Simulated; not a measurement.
Pulling on the C1–Si2 bond in CH6Si (SMILES C[SiH3]) (multiplicity 1 held, fragments rigid). Energies count from the point at 1.876 Å.
Geometry at that point (charge 0, multiplicity 1):
```xyz
8

C     -1.2365    -0.1163     0.0188
Si     0.6312     0.0594    -0.0096
H     -1.6836     0.5956     0.7151
H     -1.5280    -1.1213     0.3295
H     -1.6596     0.0675    -0.9705
H      1.0209     1.4268    -0.4324
H      1.2327    -0.9104    -0.9573
H      1.2000    -0.1916     1.3372
```

R- and RO- levels are restricted; in cc, def2 and unpolarised 6-31G sets they are followed outwards from rest. Active spaces are followed from a long bond inwards. Curves can end on different states.

Cores are frozen in the correlated methods.

Run with Gaussian orbitals.

R-PBE/cc-pV(T+d)Z gives 123.05 kcal/mol for the energy at R = 6.004 Å.

### Question
Where do these levels fall relative to PBE: R-r2SCAN/cc-pV(T+d)Z, R-B3LYP/cc-pV(T+d)Z, R-wB97X-V/cc-pV(T+d)Z, R-MP2/cc-pV(T+d)Z, R-CCSD(T)/cc-pV(T+d)Z, SC-NEVPT2 on CASSCF(2,2)/cc-pV(T+d)Z, FIC-MRCISD+Q on CASSCF(2,2)/cc-pV(T+d)Z.

### Answer
R-r2SCAN/cc-pV(T+d)Z 9.75; R-B3LYP/cc-pV(T+d)Z 11.05; R-wB97X-V/cc-pV(T+d)Z 50.36; R-MP2/cc-pV(T+d)Z -17.83; R-CCSD(T)/cc-pV(T+d)Z -33.59; SC-NEVPT2 on CASSCF(2,2)/cc-pV(T+d)Z -23.34; FIC-MRCISD+Q on CASSCF(2,2)/cc-pV(T+d)Z -24.24 kcal/mol. 3 of 7 lie above PBE; the widest gap is to R-wB97X-V/cc-pV(T+d)Z. At 6.004 Å the bond is broken and R-CCSD(T) falls below both multireference levels: this is a failure of coupled cluster on a closed-shell reference, whose curve tends to turn over at long range, and not the bond's true energy.

Doubts at one or more of the structures used: a restricted determinant that unrestricted orbitals would lower (R-PBE/cc-pV(T+d)Z, R-r2SCAN/cc-pV(T+d)Z, R-B3LYP/cc-pV(T+d)Z, R-wB97X-V/cc-pV(T+d)Z, R-MP2/cc-pV(T+d)Z, R-CCSD(T)/cc-pV(T+d)Z); other coupled-cluster roots lie near (R-CCSD(T)/cc-pV(T+d)Z).
